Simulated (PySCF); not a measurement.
Species: C4H7O (doublet state).
Geometry (GFN2-xTB, Å), atoms numbered from 1 in this order:
```xyz
12
C4H7O angstrom
O      2.018   -0.328    0.891
C      1.325   -0.192   -0.329
C     -0.010    0.421   -0.194
C     -1.309    0.072   -0.777
C     -1.121    0.157    0.728
H      1.957    0.503    1.375
H      1.249   -1.213   -0.737
H      1.928    0.394   -1.048
H     -1.436   -0.898   -1.247
H     -1.899    0.848   -1.245
H     -1.108   -0.752    1.320
H     -1.593    0.986    1.238
```

The hyperfine couplings belong to this conformer and change with its torsions.

Identity: `OC[C]1CC1` [radical].

Method: UKS B3LYP, pcH-1 on C H O, non-relativistic, mean-field spin-orbit, GIAO (PySCF). The structure is a single GFN2-xTB conformer in the gas phase; no vibrational or solvent corrections. The geometry wasn't refined by DFT: couplings that depend on bond lengths, twists or pyramidal angles can differ widely from those at the functional's own minimum.

Task: What are Nα, Nβ and the exact ⟨S²⟩?

Result: Nα = 20, Nβ = 19 (39 in all), and S(S+1) = 0.75 for S = 1/2.

Mulliken spin populations, one withheld:

| atom | bound to | population |
| --- | --- | --- |
| O1 | C2, H6 | -0.0014 |
| C2 | O1, C3, H7, H8 | -0.0480 |
| C3 | C2, C4, C5 | ? |
| C4 | C3, C5, H9, H10 | -0.0298 |
| C5 | C4, C3, H11, H12 | -0.0264 |
| H6 | O1 | +0.0038 |
| H7 | C2 | +0.0556 |
| H8 | C2 | +0.0239 |
| H9 | C4 | +0.0250 |
| H10 | C4 | +0.0286 |
| H11 | C5 | +0.0264 |
| H12 | C5 | +0.0280 |

Task: What does C3 hold?

Result: The populations add up to Nα − Nβ = 1, and the others sum to 0.0857, so C3 holds +0.914.

Task: How is the spin shared among the elements?

Result: Carbon +0.81, hydrogen +0.19, oxygen 0.00. The positive populations sum to 1.11, the negative ones to -0.11.

Task: With ⟨S²⟩ = 0.7531, find the sum of squared α–β overlaps and estimate the admixture of higher spin.

Result: Σ|⟨iα|jβ⟩|² over occupied orbitals = Nβ − [⟨S²⟩ − S(S+1)] = 19 − 0.0031 = 18.9969. If the quartet state (S + 1) were the only admixture, its weight would be 0.0031/(2S + 2) = 0.10 %.

Task: What Fermi-contact NMR shifts do the couplings of C2, C4/C5, H6 imply at 250 K (Curie law, g = gₑ)?

Result: δ = a_FC·h·gₑ μB S(S+1)/(3 g_N μN kT), with k/h = 20836.6 MHz/K:

| nuclei | isotope | a_FC (MHz) | g_N | contact shift (ppm) |
| --- | --- | --- | --- | --- |
| C2 | 13C | -5.39 | 1.4048 | -677 |
| C4/C5 | 13C | -14.06 | 1.4048 | -1766 |
| H6 | 1H | 2.00 | 5.5857 | +63 |

The sign follows the spin density at the nucleus: positive density means a positive shift. Entries for several nuclei are means.

Class means assume fast exchange of nuclei equivalent by connectivity; if that motion is slow, each nucleus keeps its own coupling.

Run time: the PySCF run behind this (12 atoms in its input) took 19 s of wall time on one thread (processor not recorded).
